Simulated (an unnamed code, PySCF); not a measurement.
## Zinc-blende BP: smallest direct gap on the k points sampled by level of theory

No measured value is used here.

```
level (code)                               value (eV)  cell (Å³/atom)
----------------------------------------  -----------  --------------
LDA (unnamed code)                                     3.38           11.68
PBE (unnamed code)                                     3.40           11.68
revPBE (unnamed code)                                  3.38           11.92
PBE-D4 (unnamed code)                                  3.44           11.42
PBEsol-D3(BJ) (unnamed code)                           3.41           11.30
rVV10 (unnamed code)                                   3.45           11.89
r²SCAN (unnamed code)                                   [?]           11.68
r²SCAN-D4 (unnamed code)                                [?]           11.55
dielectric-dependent PBE hybrid (unnamed code)         4.09           11.68
Hartree–Fock (unnamed code)                             [?]           11.68
evGW@PBE (PySCF)                          4.61 ± 0.05           11.68
G0W0@PBE0 (PySCF)                                 [?]           11.68
```

**Question.** Some entries are withheld; supply them.

**Answer.** 
- r²SCAN (unnamed code), value (eV): 3.60
- r²SCAN-D4 (unnamed code), value (eV): 3.62
- Hartree–Fock (unnamed code), value (eV): 10.70
- G0W0@PBE0 (PySCF), value (eV): 4.82 ± 0.04

At these levels the smallest gap is indirect and lower: LDA 1.18, PBE 1.24, revPBE 1.28, PBE-D4 1.21, PBEsol-D3(BJ) 1.08, rVV10 1.39, r²SCAN 1.41, r²SCAN-D4 1.40, dielectric-dependent PBE hybrid 1.84, Hartree–Fock 7.83, evGW@PBE 2.17, G0W0@PBE0 2.36 eV. Computed values are for a static lattice.  The dielectric-dependent PBE hybrid took an exact-exchange fraction of 0.109 (1/ε∞ as computed). A ± on a computed value is a rough bar: the spread of its extrapolation, a floor set from checks against published values, or a statistical error. Values are at the measured cell; revPBE at the level's own relaxed cell; PBE-D4 at the level's own equilibrium cell; PBEsol-D3(BJ) at the level's own relaxed cell; rVV10 at the level's own equilibrium cell; r²SCAN-D4 at the level's own relaxed cell. Cutoffs and k meshes differ between the levels. The unnamed code's density-functional and Hartree–Fock values are scalar-relativistic unless marked +SOC, with PAW data made under PBE.
